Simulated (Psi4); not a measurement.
# AlH3F− (SMILES [H][Al-]([H])([H])[F]): a chain of runs

Wanted: a structure relaxation (SVWN-RPA/6-31+G*), then the harmonic vibrations of AlH3F−. Input form: a Python script.

The calculation is run with Psi4 1.11.

**1. The structure to begin with**

AlH3F− has 5 atoms, charge -1, and is taken as a singlet. SMILES: `[H][Al-]([H])([H])[F]`. The shape comes from GFN2-xTB, which is rough for such elements, and wasn't checked as a minimum. The run starts from this shape.

Bond lengths: Al1–F2 1.696 Å, Al1–H3 1.614 Å, Al1–H4 1.615 Å, Al1–H5 1.614 Å. Angles: F2–Al1–H3 108.1°, F2–Al1–H4 108.2°, F2–Al1–H5 108.2°, H3–Al1–H4 110.7°, H3–Al1–H5 110.8°, H4–Al1–H5 110.8°.

**2. A geometry optimisation at SVWN-RPA/6-31+G(d) (density fitting, Cartesian functions) (run 1)**

The input, alfh3.xyz:

```xyz
5
AlFH3
Al    -0.000570     0.000210    -0.037540
F      0.011440    -0.019350     1.657940
H      1.529880     0.011490    -0.550320
H     -0.774560     1.332620    -0.519830
H     -0.766190    -1.324970    -0.550240
```

The input, run.py:

```python
import psi4

psi4.set_memory('1600 MB')
psi4.set_num_threads(1)
psi4.core.set_output_file('output.dat', False)

with open('alfh3.xyz') as f:
    atoms = ''.join(f.readlines()[2:])
geom = psi4.geometry('-1 1\n' + atoms + 'symmetry c1')

psi4.set_options({
    'basis': '6-31+G*',
    'geom_maxiter': 60,
})

E = psi4.optimize('svwn', molecule=geom)
print(f'svwn energy: {E:.10f} Eh')
print(geom.to_string(dtype='xyz', units='Angstrom'))
for k, v in sorted(psi4.core.scalar_variables().items()):
    print(f'{k:45s} {v:18.10f}')
```

Run with:

```sh
$ python run.py
```

output.dat:

```text
gradient() will perform analytic gradient computation.

   => Loading Basis Set <=

    Name: 6-31+G*
    Role: ORBITAL
    Keyword: BASIS

         ---------------------------------------------------------
                                   SCF
                              RKS Reference
                        1 Threads,   1525 MiB Core
         ---------------------------------------------------------

  ==> Geometry <==

    Molecular point group: c1
    Full point group: C1

    Geometry (in Angstrom), charge = -1, multiplicity = 1:

       Center              X                  Y                   Z               Mass
    ------------   -----------------  -----------------  -----------------  -----------------
         AL          -0.004467834266     0.007202639074    -0.626320494699    26.981538530000
         F            0.007542165734    -0.012357360926     1.069159505301    18.998403162730
         H            1.525982165734     0.018482639074    -1.139100494699     1.007825032230
         H           -0.778457834266     1.339612639074    -1.108610494699     1.007825032230
         H           -0.770087834266    -1.317977360926    -1.139020494699     1.007825032230

  Running in c1 symmetry.

  Rotational constants: A =      2.36938  B =      0.42445  C =      0.42440 [cm^-1]
  Rotational constants: A =  71032.32643  B =  12724.68039  C =  12723.28798 [MHz]
  Nuclear repulsion =   55.225952683022818

  Charge       = -1
  Multiplicity = 1
  Electrons    = 26
  Nalpha       = 13
  Nbeta        = 13

  ==> Algorithm <==

  SCF Algorithm Type is DF.
  DIIS enabled.
  MOM disabled.
  Fractional occupation disabled.
  Guess Type is SAD.
  Energy threshold   = 1.00e-08
  Density threshold  = 1.00e-08
  Integral threshold = 1.00e-12

  ==> Primary Basis <==

  Basis Set: 6-31+G*
    Blend: 6-31+G*
    Number of shells: 24
    Number of basis functions: 48
    Number of Cartesian functions: 48
    Spherical Harmonics?: false
    Max angular momentum: 2

  ==> DFT Potential <==

   => LibXC <=

    Version 7.1.2

   => Composite Functional: SVWN <=

    Slater exchange
    Vosko, Wilk & Nusair (VWN5_RPA)

    Deriv               =              1
    GGA                 =          FALSE
    Meta                =          FALSE

    Exchange Hybrid     =          FALSE
    MP2 Hybrid          =          FALSE

   => Exchange Functionals <=

    1.0000         XC_LDA_X

   => Correlation Functionals <=

    1.0000   XC_LDA_C_VWN_RPA

   => LibXC Density Thresholds  <==

    XC_LDA_C_VWN_RPA:  1.00E-15
    XC_LDA_X:  1.00E-15

   => Molecular Quadrature <=

    Radial Scheme          =       TREUTLER
    Pruning Scheme         =           NONE
    Nuclear Scheme         =       TREUTLER

    Blocking Scheme        =         OCTREE
    BS radius alpha        =              1
    Pruning alpha          =              1
    Radial Points          =             75
    Spherical Points       =            302
    Total Points           =         110306
    Total Blocks           =            896
    Max Points             =            256
    Max Functions          =             48
    Weights Tolerance      =       1.00E-15

   => Loading Basis Set <=

    Name: (6-31+G* AUX)
    Role: JKFIT
    Keyword: DF_BASIS_SCF

  ==> Integral Setup <==

  DFHelper Memory: AOs need 0.007 GiB; user supplied 1.083 GiB.
  SCF_SUBTYPE=INCORE selected. In-core MEM_DF algorithm will be used.
  Using in-core AOs.

  ==> MemDFJK: Density-Fitted J/K Matrices <==

    J tasked:                   Yes
    K tasked:                    No
    wK tasked:                   No
    Memory [MiB]:              1108
    Algorithm:                 Core
    Schwarz Cutoff:           1E-12
    Mask sparsity (%):       0.0868
    Fitting Condition:        1E-10

   => Auxiliary Basis Set <=

  Basis Set: (6-31+G* AUX)
    Blend: HEAVY-AUG-CC-PVDZ-JKFIT
    Number of shells: 95
    Number of basis functions: 326
    Number of Cartesian functions: 326
    Spherical Harmonics?: false
    Max angular momentum: 3

  Cached 100.0% of DFT collocation blocks in 0.035 [GiB].

  Minimum eigenvalue in the overlap matrix is 2.5669458325E-03.
  Reciprocal condition number of the overlap matrix is 3.9527764140E-04.
    Using symmetric orthogonalization.

  ==> Pre-Iterations <==

  SCF Guess: Superposition of Atomic Densities via on-the-fly atomic UHF (no occupation information).

   -------------------------
    Irrep   Nso     Nmo
   -------------------------
     A         48      48
   -------------------------
    Total      48      48
   -------------------------

  ==> Iterations <==

                           Total Energy        Delta E     RMS |[F,P]|

   @DF-RKS iter SAD:  -342.31554631689215   -3.42316e+02   0.00000e+00
   @DF-RKS iter   1:  -342.78220921359957   -4.66663e-01   1.18439e-02 DIIS/ADIIS
   @DF-RKS iter   2:  -342.34320556010653    4.39004e-01   2.74921e-02 DIIS/ADIIS
   @DF-RKS iter   3:  -342.94212632802845   -5.98921e-01   2.33351e-03 DIIS/ADIIS
   @DF-RKS iter   4:  -342.95216229228225   -1.00360e-02   6.97013e-04 DIIS/ADIIS
   @DF-RKS iter   5:  -342.95278222932245   -6.19937e-04   1.34332e-04 DIIS/ADIIS
   @DF-RKS iter   6:  -342.95280247669905   -2.02474e-05   2.99602e-05 DIIS
   @DF-RKS iter   7:  -342.95280318068563   -7.03987e-07   1.52424e-06 DIIS
   @DF-RKS iter   8:  -342.95280318387836   -3.19272e-09   2.41924e-07 DIIS
   @DF-RKS iter   9:  -342.95280318395629   -7.79323e-11   2.04940e-08 DIIS
   @DF-RKS iter  10:  -342.95280318395618    1.13687e-13   3.70919e-09 DIIS
  Energy and wave function converged.

  ==> Post-Iterations <==

[... 32 lines left out ...]
    Nuclear Repulsion Energy =             55.2259526830228182
[... 2 lines left out ...]
    DFT Exchange-Correlation Energy =     -29.1691913139439549
[... 2 lines left out ...]
    Total Energy =                       -342.9528031839561777
[... 16 lines left out ...]
 Dipole Z            :          4.2718488           -3.6026917            0.6691570
[... 123 lines left out ...]
	Measures of convergence in internal coordinates in au.
[... 87 lines left out ...]
    Weights Tolerance      =       1.00E-15
[... 42 lines left out ...]
   @DF-RKS iter   1:  -342.95425972006683   -7.54854e-03   1.55818e-04 DIIS/ADIIS
[... 2 lines left out ...]
   @DF-RKS iter   4:  -342.95428820914321   -3.05386e-06   7.31834e-06 DIIS
[... 2 lines left out ...]
   @DF-RKS iter   7:  -342.95428829310964   -1.90994e-11   1.17917e-08 DIIS
[... 8 lines left out ...]
    Final Occupation by Irrep:
[... 10 lines left out ...]
    One-Electron Energy =                -592.3867781026000330
[... 2 lines left out ...]
    Empirical Dispersion Energy =           0.0000000000000000
[... 16 lines left out ...]
 Dipole X            :          0.0282628           -0.0244773            0.0037855
[... 44 lines left out ...]
    Weights Tolerance      =       1.00E-15
[... 54 lines left out ...]
	   Step    Total Energy     Delta E     Max Force     RMS Force      Max Disp      RMS Disp
[... 91 lines left out ...]
                           Total Energy        Delta E     RMS |[F,P]|
[... 3 lines left out ...]
   @DF-RKS iter   2:  -342.95436096610104   -6.89522e-07   2.19744e-05 DIIS
[... 2 lines left out ...]
   @DF-RKS iter   5:  -342.95436163068234   -8.09456e-09   2.34363e-07 DIIS
[... 2 lines left out ...]
  Energy and wave function converged.
[... 16 lines left out ...]
    Nuclear Repulsion Energy =             54.0042701615527676
[... 2 lines left out ...]
    DFT Exchange-Correlation Energy =     -29.1362887861517343
[... 2 lines left out ...]
    Total Energy =                       -342.9543616307724392
[... 16 lines left out ...]
 Dipole Z            :          4.3565473           -3.6996914            0.6568558
[... 92 lines left out ...]
	Measures of convergence in internal coordinates in au.
[... 76 lines left out ...]
    Weights Tolerance      =       1.00E-15
[... 22 lines left out ...]
   @DF-RKS iter   1:  -342.95436789328926   -3.70496e-04   1.01378e-05 DIIS
[... 2 lines left out ...]
   @DF-RKS iter   4:  -342.95436808729045   -2.36897e-08   4.46455e-07 DIIS
[... 2 lines left out ...]
  Energy and wave function converged.
[... 16 lines left out ...]
    Nuclear Repulsion Energy =             53.9385536971583619
[... 2 lines left out ...]
    DFT Exchange-Correlation Energy =     -29.1357963339191208
[... 2 lines left out ...]
    Total Energy =                       -342.9543680875089535
[... 16 lines left out ...]
 Dipole Z            :          4.3558139           -3.7043349            0.6514791
[... 92 lines left out ...]
	Measures of convergence in internal coordinates in au.
[... 76 lines left out ...]
    Weights Tolerance      =       1.00E-15
[... 22 lines left out ...]
   @DF-RKS iter   1:  -342.95436816382937   -7.84869e-05   2.92597e-06 DIIS
[... 2 lines left out ...]
   @DF-RKS iter   4:  -342.95436818084448   -1.25550e-09   9.80022e-08 DIIS
[... 2 lines left out ...]
  Energy and wave function converged.
[... 19 lines left out ...]
      14A      0.127374    15A      0.134047    16A      0.149367
      17A      0.149368    18A      0.205562    19A      0.246996
      20A      0.247025    21A      0.279403    22A      0.378336
[... 8 lines of this table left out ...]
      47A      2.665733    48A      5.329479

    Final Occupation by Irrep:
              A
    DOCC [    13 ]
    NA   [    13 ]
    NB   [    13 ]

  @DF-RKS Final Energy:  -342.95436818085523

   => Energetics <=

    Nuclear Repulsion Energy =             53.9239513290188484
    One-Electron Energy =                -591.7001208356264215
    Two-Electron Energy =                 223.9575504546339175
    DFT Exchange-Correlation Energy =     -29.1357491288815318
    Empirical Dispersion Energy =           0.0000000000000000
    VV10 Nonlocal Energy =                  0.0000000000000000
    Total Energy =                       -342.9543681808552265

Computation Completed

Properties will be evaluated at   0.000000,   0.000000,   0.000000 [a0]

Properties computed using the SCF density matrix

 Multipole Moments:

 ------------------------------------------------------------------------------------
     Multipole            Electronic (a.u.)      Nuclear  (a.u.)        Total (a.u.)
 ------------------------------------------------------------------------------------

 L = 1.  Multiply by 2.5417464519 to convert [e a0] to [Debye]
 Dipole X            :          0.0292702           -0.0250145            0.0042557
 Dipole Y            :         -0.0505601            0.0429718           -0.0075883
 Dipole Z            :          4.3545174           -3.7048363            0.6496811
 Magnitude           :                                                    0.6497393

 ------------------------------------------------------------------------------------

	total time  =          1 seconds =       0.02 minutes

         ------------------------------------------------------------
                                   SCF GRAD
         ------------------------------------------------------------

  ==> Geometry <==

    Molecular point group: c1
    Full point group: C1

    Geometry (in Angstrom), charge = -1, multiplicity = 1:

       Center              X                  Y                   Z               Mass
    ------------   -----------------  -----------------  -----------------  -----------------
         AL          -0.004375035546     0.007419128694    -0.641491826899    26.981538530000
         F            0.007460267669    -0.012680703514     1.095856864228    18.998403162730
         H            1.558439992883     0.018667005994    -1.171812762334     1.007825032230
         H           -0.795265728225     1.367346508220    -1.140325991005     1.007825032230
         H           -0.786678327313    -1.345596170207    -1.171694212523     1.007825032230

  Nuclear repulsion =   53.923951329018848

   => Molecular Quadrature <=

    Radial Scheme          =       TREUTLER
    Pruning Scheme         =           NONE
    Nuclear Scheme         =       TREUTLER

    Blocking Scheme        =         OCTREE
    BS radius alpha        =              1
    Pruning alpha          =              1
    Radial Points          =             75
    Spherical Points       =            302
    Total Points           =         110354
    Total Blocks           =            886
    Max Points             =            256
    Max Functions          =             48
    Weights Tolerance      =       1.00E-15

  -Total Gradient:
     Atom            X                  Y                   Z
    ------   -----------------  -----------------  -----------------
       1       -0.000008829339    -0.000003785674     0.000061385947
       2        0.000002785336     0.000000276521    -0.000059883162
       3       -0.000000117572     0.000010057213    -0.000034517479
       4        0.000009894873    -0.000003698072    -0.000053016233
       5        0.000001190559     0.000003061276    -0.000037239037

	total time  =          0 seconds =       0.00 minutes

    			-----------------------------------------

    			 OPTKING 3.0: for geometry optimizations

    			        with contributions from

    			-----------------------------------------

	                            ===> Fragment 1 <==

	 Z (Atomic Numbers)          Masses                          Geom
	      13.000000            26.981539         -0.00826762  0.01402012 -1.21224386
	       9.000000            18.998403          0.01409786 -0.02396306  2.07086935
	       1.000000             1.007825          2.94502477  0.03527553 -2.21440519
	       1.000000             1.007825         -1.50283442  2.58391042 -2.15490382
	       1.000000             1.007825         -1.48660659 -2.54280824 -2.21418116

	 - Coordinate -           - BOHR/RAD -       - ANG/DEG -
	 R(1,2)           =         3.283409           1.737505
	 R(1,3)           =         3.118768           1.650381
	 R(1,4)           =         3.118762           1.650378
[... 18 lines of this table left out ...]
	 O(5,1,3,4)       =        -0.906339         -51.929385

	        --- Internal Coordinate Step in ANG or DEG, aJ/ANG or AJ/DEG ---
	-------------------------------------------------------------------------------
	           Coordinate      Previous         Force          Change          New
	           ----------      --------        ------          ------        ------
	               R(1,2)       1.73751        0.00029        0.00009       1.73759
	               R(1,3)       1.65038       -0.00002       -0.00002       1.65036
	               R(1,4)       1.65038       -0.00000       -0.00001       1.65037
[... 18 lines of this table left out ...]
	           O(5,1,3,4)     -51.92939        0.00000        0.01137     -51.91802
	-------------------------------------------------------------------------------

	                                 ==> Convergence Check <==

	Measures of convergence in internal coordinates in au.

	Criteria marked as inactive (o), active & met (*), and active & unmet ( ).

	----------------------------------------------------------------------------------------------
	   Step    Total Energy     Delta E     Max Force     RMS Force      Max Disp      RMS Disp
	----------------------------------------------------------------------------------------------
	  Convergence Criteria     1.00e-06 *    3.00e-04 *             o    1.20e-03 *             o
	----------------------------------------------------------------------------------------------
	     5    -342.95436818   -9.33e-08 *    3.52e-05 *    1.08e-05 o    2.80e-04 *    1.31e-04 o  ~
	----------------------------------------------------------------------------------------------

Next Geometry in Ang
	Fragment 1 (Ang)

	   Al  -0.0043571250   0.0074273216  -0.6416013324
	    F   0.0074204989  -0.0126178897   1.0958378043
	    H   1.5584759607   0.0185885161  -1.1718044969
	    H  -0.7953204118   1.3673795000  -1.1402116821
	    H  -0.7866377533  -1.3456216788  -1.1716882213

    Final optimized geometry and variables:
    Molecular point group: c1
    Full point group: C1

    Geometry (in Angstrom), charge = -1, multiplicity = 1:

    AL          -0.004375035546     0.007419128694    -0.641491826899
    F            0.007460267669    -0.012680703514     1.095856864228
    H            1.558439992883     0.018667005994    -1.171812762334
    H           -0.795265728225     1.367346508220    -1.140325991005
    H           -0.786678327313    -1.345596170207    -1.171694212523

[set-up sections that repeat, and orbital energies of the middle runs, are left out above]
```

On the terminal:

```text
Some dependencies such as QCElemental have not yet finished migration to pydantic v2. If issues are encountered please downgrade pydantic or upgrade QCElemental as appropriate
	Previous geometry is closer to target in internal coordinates, so using that one.

	Best geometry has RMS(Delta(q)) = 8.73e-07

	Previous geometry is closer to target in internal coordinates, so using that one.

	Best geometry has RMS(Delta(q)) = 4.74e-08

Optimizer: Optimization complete!
svwn energy: -342.9543681809 Eh
5
-1 1 AlFH3
Al                   -0.004375035546     0.007419128694    -0.641491826899
F                     0.007460267669    -0.012680703514     1.095856864228
H                     1.558439992883     0.018667005994    -1.171812762334
H                    -0.795265728225     1.367346508220    -1.140325991005
H                    -0.786678327313    -1.345596170207    -1.171694212523

CURRENT ENERGY                                   -342.9543681809
CURRENT REFERENCE ENERGY                         -342.9543681809
DD SOLVATION ENERGY                                 0.0000000000
DFT FUNCTIONAL TOTAL ENERGY                      -342.9543681809
DFT TOTAL ENERGY                                 -342.9543681809
DFT VV10 ENERGY                                     0.0000000000
DFT XC ENERGY                                     -29.1357491289
GRID ELECTRONS ALPHA                               12.9999900974
GRID ELECTRONS BETA                                12.9999900974
GRID ELECTRONS TOTAL                               25.9999801948
NUCLEAR REPULSION ENERGY                           53.9239513290
ONE-ELECTRON ENERGY                              -591.7001208356
OPTIMIZATION ITERATIONS                             5.0000000000
PCM POLARIZATION ENERGY                             0.0000000000
PE ENERGY                                           0.0000000000
SCF ITERATION ENERGY                             -342.9543681809
SCF ITERATIONS                                      6.0000000000
SCF TOTAL ENERGY                                 -342.9543681809
TWO-ELECTRON ENERGY                               223.9575504546
XC GRID RADIAL POINTS                              75.0000000000
XC GRID SPHERICAL POINTS                          302.0000000000
XC GRID TOTAL POINTS                           110354.0000000000
```

Run time: 6 s. Hardware: 1 thread of Intel Xeon 6975P-C (Granite Rapids), shared host; peak memory 0.28 GiB.

Step by step:

```csv
step,energy from the first frame kept (eV),largest force (eV/Å)
0,0.0000,0.9700
1,-0.0404,0.3005
2,-0.0424,0.0872
3,-0.0426,0.0211
4,-0.0426,0.0032
```

After the run. Bond lengths: Al1–F2 1.738 Å, Al1–H3 1.650 Å, Al1–H4 1.650 Å, Al1–H5 1.650 Å. Angles: F2–Al1–H3 108.4°, F2–Al1–H4 108.4°, F2–Al1–H5 108.4°, H3–Al1–H4 110.6°, H3–Al1–H5 110.6°, H4–Al1–H5 110.6°.

(Continued in part 2 of 2.)
